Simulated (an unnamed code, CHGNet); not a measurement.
For InSe (R3m, No. 160), the machine-learned potential CHGNet-r²SCAN (trained on r²SCAN data) gives:

lattice constant a: 4.162 Å
c axis length: 24.796 Å

Problem. What does r²SCAN+rVV10 in the unnamed code (PAW) give for the same quantities?

Solution. 
- lattice constant a: 4.019 Å (decreases by 3.4 %)
- lattice parameter c: 25.265 Å (rises by 1.9 %)

Changes are worked out from the printed values.

Unless a cell is named, each level is at its own relaxed cell (CHGNet-r²SCAN 30.99, r²SCAN+rVV10 29.46 Å³/atom).

The unnamed code's density-functional and Hartree–Fock values are scalar-relativistic unless marked +SOC, with PAW data made under PBE.

The unnamed code is a first-principles code.
